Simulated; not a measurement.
# Molecular dynamics of CH$_{8}$Si$_{2}$

Input file:

```yaml
crystal:
  periodic: [false, false, false]
  atoms:
    - { symbol: Si, position_ang: [0.095261, 0.088705, -0.034161] }
    - { symbol: Si, position_ang: [-0.034847, -0.065901, 2.297485] }
    - { symbol: H, position_ang: [-1.441665, -0.311144, 2.733124] }
    - { symbol: H, position_ang: [0.810152, -1.178341, 2.8211] }
    - { symbol: H, position_ang: [0.422541, 1.202049, 2.939575] }
    - { symbol: H, position_ang: [1.526497, 0.254569, -0.429775] }
    - { symbol: C, position_ang: [-0.93015, 1.531568, -0.693343] }
    - { symbol: H, position_ang: [-1.986021, 1.421266, -0.420417] }
    - { symbol: H, position_ang: [-0.574017, 2.484042, -0.283924] }
    - { symbol: H, position_ang: [-0.866834, 1.587825, -1.786286] }
    - { symbol: H, position_ang: [-0.378817, -1.194738, -0.634779] }
basis:
  gaussian: { orbitals: "6-31G*" }
hamiltonian:
  xc: r2scan
  dispersion: d4
md:
  timestep: 0.5
  n_steps: 150
  ensemble: nve
  temperature: 500.0
  initial_velocities: maxwell_boltzmann
  seed: 55807
```

Launched with:

```bash
$ dft run input.yaml --threads 1 --pin off --max-ram 2048MiB --backend cpu --events-out ev --progress --plain --runs-dir out
```

It starts from a relaxed structure.

Output, in part (one step line in 3, the closing report, with atoms numbered from 0):

```
md step     0: t =     0.00 fs  T =   500.0 K  F+E_penalty+E_count = -16919.39521694 eV  E_kin = 0.581670 eV  conserved = -16918.81354694 eV  (24 SCF iters)
md step     3: t =     1.50 fs  T =   421.5 K  F+E_penalty+E_count = -16919.30276840 eV  E_kin = 0.490387 eV  conserved = -16918.81238156 eV  (28 SCF iters)
md step     6: t =     3.00 fs  T =   303.6 K  F+E_penalty+E_count = -16919.16447428 eV  E_kin = 0.353247 eV  conserved = -16918.81122733 eV  (26 SCF iters)
md step     9: t =     4.50 fs  T =   265.2 K  F+E_penalty+E_count = -16919.12042513 eV  E_kin = 0.308548 eV  conserved = -16918.81187685 eV  (28 SCF iters)
md step    12: t =     6.00 fs  T =   254.4 K  F+E_penalty+E_count = -16919.10812094 eV  E_kin = 0.296005 eV  conserved = -16918.81211573 eV  (27 SCF iters)
md step    15: t =     7.50 fs  T =   235.7 K  F+E_penalty+E_count = -16919.08623941 eV  E_kin = 0.274234 eV  conserved = -16918.81200556 eV  (28 SCF iters)
md step    18: t =     9.00 fs  T =   214.2 K  F+E_penalty+E_count = -16919.06141300 eV  E_kin = 0.249216 eV  conserved = -16918.81219666 eV  (28 SCF iters)
md step    21: t =    10.50 fs  T =   175.2 K  F+E_penalty+E_count = -16919.01602874 eV  E_kin = 0.203848 eV  conserved = -16918.81218093 eV  (28 SCF iters)
md step    24: t =    12.00 fs  T =   136.0 K  F+E_penalty+E_count = -16918.96952120 eV  E_kin = 0.158224 eV  conserved = -16918.81129685 eV  (27 SCF iters)
md step    27: t =    13.50 fs  T =   185.6 K  F+E_penalty+E_count = -16919.02744835 eV  E_kin = 0.215894 eV  conserved = -16918.81155471 eV  (28 SCF iters)
md step    30: t =    15.00 fs  T =   286.8 K  F+E_penalty+E_count = -16919.14686013 eV  E_kin = 0.333673 eV  conserved = -16918.81318679 eV  (28 SCF iters)
md step    33: t =    16.50 fs  T =   280.0 K  F+E_penalty+E_count = -16919.13849555 eV  E_kin = 0.325763 eV  conserved = -16918.81273219 eV  (28 SCF iters)
md step    36: t =    18.00 fs  T =   198.9 K  F+E_penalty+E_count = -16919.04272125 eV  E_kin = 0.231390 eV  conserved = -16918.81133163 eV  (26 SCF iters)
md step    39: t =    19.50 fs  T =   186.7 K  F+E_penalty+E_count = -16919.02847350 eV  E_kin = 0.217179 eV  conserved = -16918.81129417 eV  (28 SCF iters)
md step    42: t =    21.00 fs  T =   250.6 K  F+E_penalty+E_count = -16919.10388047 eV  E_kin = 0.291485 eV  conserved = -16918.81239544 eV  (28 SCF iters)
md step    45: t =    22.50 fs  T =   280.1 K  F+E_penalty+E_count = -16919.13844922 eV  E_kin = 0.325827 eV  conserved = -16918.81262200 eV  (28 SCF iters)
md step    48: t =    24.00 fs  T =   250.4 K  F+E_penalty+E_count = -16919.10332178 eV  E_kin = 0.291272 eV  conserved = -16918.81204977 eV  (28 SCF iters)
md step    51: t =    25.50 fs  T =   213.1 K  F+E_penalty+E_count = -16919.06015467 eV  E_kin = 0.247950 eV  conserved = -16918.81220503 eV  (28 SCF iters)
md step    54: t =    27.00 fs  T =   175.1 K  F+E_penalty+E_count = -16919.01530865 eV  E_kin = 0.203745 eV  conserved = -16918.81156335 eV  (28 SCF iters)
md step    57: t =    28.50 fs  T =   192.8 K  F+E_penalty+E_count = -16919.03581308 eV  E_kin = 0.224273 eV  conserved = -16918.81153976 eV  (28 SCF iters)
md step    60: t =    30.00 fs  T =   264.8 K  F+E_penalty+E_count = -16919.12047250 eV  E_kin = 0.308059 eV  conserved = -16918.81241382 eV  (28 SCF iters)
md step    63: t =    31.50 fs  T =   300.0 K  F+E_penalty+E_count = -16919.16162452 eV  E_kin = 0.348950 eV  conserved = -16918.81267445 eV  (28 SCF iters)
md step    66: t =    33.00 fs  T =   266.6 K  F+E_penalty+E_count = -16919.12209863 eV  E_kin = 0.310144 eV  conserved = -16918.81195505 eV  (28 SCF iters)
md step    69: t =    34.50 fs  T =   245.0 K  F+E_penalty+E_count = -16919.09616991 eV  E_kin = 0.284990 eV  conserved = -16918.81118004 eV  (28 SCF iters)
md step    72: t =    36.00 fs  T =   306.4 K  F+E_penalty+E_count = -16919.16866076 eV  E_kin = 0.356475 eV  conserved = -16918.81218601 eV  (28 SCF iters)
md step    75: t =    37.50 fs  T =   354.8 K  F+E_penalty+E_count = -16919.22569720 eV  E_kin = 0.412808 eV  conserved = -16918.81288880 eV  (28 SCF iters)
md step    78: t =    39.00 fs  T =   311.9 K  F+E_penalty+E_count = -16919.17511903 eV  E_kin = 0.362789 eV  conserved = -16918.81233039 eV  (28 SCF iters)
md step    81: t =    40.50 fs  T =   233.7 K  F+E_penalty+E_count = -16919.08355538 eV  E_kin = 0.271913 eV  conserved = -16918.81164236 eV  (28 SCF iters)
md step    84: t =    42.00 fs  T =   203.0 K  F+E_penalty+E_count = -16919.04762368 eV  E_kin = 0.236136 eV  conserved = -16918.81148798 eV  (28 SCF iters)
md step    87: t =    43.50 fs  T =   235.1 K  F+E_penalty+E_count = -16919.08570027 eV  E_kin = 0.273503 eV  conserved = -16918.81219760 eV  (28 SCF iters)
md step    90: t =    45.00 fs  T =   264.4 K  F+E_penalty+E_count = -16919.11992444 eV  E_kin = 0.307552 eV  conserved = -16918.81237266 eV  (27 SCF iters)
md step    93: t =    46.50 fs  T =   262.0 K  F+E_penalty+E_count = -16919.11724974 eV  E_kin = 0.304827 eV  conserved = -16918.81242311 eV  (27 SCF iters)
md step    96: t =    48.00 fs  T =   224.4 K  F+E_penalty+E_count = -16919.07313697 eV  E_kin = 0.261091 eV  conserved = -16918.81204603 eV  (27 SCF iters)
md step    99: t =    49.50 fs  T =   192.2 K  F+E_penalty+E_count = -16919.03501813 eV  E_kin = 0.223601 eV  conserved = -16918.81141684 eV  (27 SCF iters)
md step   102: t =    51.00 fs  T =   225.9 K  F+E_penalty+E_count = -16919.07455772 eV  E_kin = 0.262841 eV  conserved = -16918.81171653 eV  (28 SCF iters)
md step   105: t =    52.50 fs  T =   294.1 K  F+E_penalty+E_count = -16919.15462308 eV  E_kin = 0.342124 eV  conserved = -16918.81249890 eV  (28 SCF iters)
md step   108: t =    54.00 fs  T =   308.6 K  F+E_penalty+E_count = -16919.17190811 eV  E_kin = 0.359009 eV  conserved = -16918.81289890 eV  (28 SCF iters)
md step   111: t =    55.50 fs  T =   235.7 K  F+E_penalty+E_count = -16919.08627318 eV  E_kin = 0.274244 eV  conserved = -16918.81202894 eV  (24 SCF iters)
md step   114: t =    57.00 fs  T =   169.5 K  F+E_penalty+E_count = -16919.00858826 eV  E_kin = 0.197202 eV  conserved = -16918.81138617 eV  (26 SCF iters)
md step   117: t =    58.50 fs  T =   179.4 K  F+E_penalty+E_count = -16919.02069531 eV  E_kin = 0.208752 eV  conserved = -16918.81194285 eV  (27 SCF iters)
md step   120: t =    60.00 fs  T =   209.3 K  F+E_penalty+E_count = -16919.05599981 eV  E_kin = 0.243485 eV  conserved = -16918.81251443 eV  (27 SCF iters)
md step   123: t =    61.50 fs  T =   195.3 K  F+E_penalty+E_count = -16919.03949590 eV  E_kin = 0.227228 eV  conserved = -16918.81226802 eV  (27 SCF iters)
md step   126: t =    63.00 fs  T =   159.8 K  F+E_penalty+E_count = -16918.99760605 eV  E_kin = 0.185950 eV  conserved = -16918.81165632 eV  (28 SCF iters)
md step   129: t =    64.50 fs  T =   162.8 K  F+E_penalty+E_count = -16919.00105297 eV  E_kin = 0.189342 eV  conserved = -16918.81171103 eV  (25 SCF iters)
md step   132: t =    66.00 fs  T =   205.7 K  F+E_penalty+E_count = -16919.05115417 eV  E_kin = 0.239301 eV  conserved = -16918.81185359 eV  (28 SCF iters)
md step   135: t =    67.50 fs  T =   270.3 K  F+E_penalty+E_count = -16919.12656414 eV  E_kin = 0.314429 eV  conserved = -16918.81213465 eV  (28 SCF iters)
md step   138: t =    69.00 fs  T =   319.0 K  F+E_penalty+E_count = -16919.18367909 eV  E_kin = 0.371106 eV  conserved = -16918.81257270 eV  (28 SCF iters)
md step   141: t =    70.50 fs  T =   311.5 K  F+E_penalty+E_count = -16919.17448877 eV  E_kin = 0.362361 eV  conserved = -16918.81212788 eV  (28 SCF iters)
md step   144: t =    72.00 fs  T =   293.1 K  F+E_penalty+E_count = -16919.15250179 eV  E_kin = 0.340970 eV  conserved = -16918.81153136 eV  (28 SCF iters)
md step   147: t =    73.50 fs  T =   325.6 K  F+E_penalty+E_count = -16919.19063743 eV  E_kin = 0.378821 eV  conserved = -16918.81181636 eV  (25 SCF iters)
md step   150: t =    75.00 fs  T =   374.3 K  F+E_penalty+E_count = -16919.24822944 eV  E_kin = 0.435407 eV  conserved = -16918.81282203 eV  (25 SCF iters)
Total energy: -16919.24824015 eV, -621.7709045471 hartree
Atom 0 at     0.098637     0.031832    -0.043027 Å, force     0.394562     1.230810    -0.040165 eV/Å
Atom 1 at    -0.041492    -0.028528     2.256629 Å, force    -0.279768    -0.398193     0.510559 eV/Å
Atom 2 at    -1.423169    -0.535713     2.571563 Å, force     0.136979     0.121098     0.028824 eV/Å
Atom 3 at     0.904626    -0.953593     2.941919 Å, force     0.070698    -0.015128    -0.038516 eV/Å
Atom 4 at     0.097923     1.311359     2.895537 Å, force     0.018722     0.060809    -0.102943 eV/Å
Atom 5 at     1.497557     0.212921    -0.550326 Å, force    -0.012304     0.182318     0.164629 eV/Å
Atom 6 at    -0.927711     1.559115    -0.592074 Å, force     0.500306     0.236140     0.324254 eV/Å
Atom 7 at    -1.996661     1.552242    -0.301795 Å, force     0.404106    -0.168175    -0.300308 eV/Å
Atom 8 at    -0.470951     2.469088    -0.120335 Å, force    -0.259369    -0.648289    -0.287144 eV/Å
Atom 9 at    -0.788436     1.664748    -1.676571 Å, force    -0.390543     0.109688     0.032960 eV/Å
Atom 10 at    -0.247028    -1.240454    -0.642703 Å, force    -0.583389    -0.711078    -0.292148 eV/Å
Dipole moment:    -0.076916     0.128106    -0.128850 e Å
```

All steps were run. The conserved energy stayed within 0.23 meV per atom of its start (net change 0.066 meV per atom), so the integration is sound. Over the second half the temperature averaged 0.50 of the 500 K drawn at the start: a run that starts near a minimum puts about half its kinetic energy into the potential. A run of 0.075 ps of so small a system gives no equilibrium averages.

The same pairs are bonded in the first frame and the last. Pairs count as bonded within 1.25 times the sum of covalent radii (0.12 Å more for H–H).

Last frame:

```xyz
11
Properties=species:S:1:pos:R:3
Si 0.099 0.032 -0.043
Si -0.042 -0.029 2.257
H -1.423 -0.536 2.572
H 0.905 -0.954 2.942
H 0.098 1.311 2.896
H 1.498 0.213 -0.550
C -0.928 1.559 -0.592
H -1.997 1.552 -0.302
H -0.471 2.469 -0.120
H -0.788 1.665 -1.677
H -0.247 -1.240 -0.643
```

The run took 9.8 min on 1 thread of Arm Neoverse V2, with other jobs on the host, peak memory 0.13 GiB.
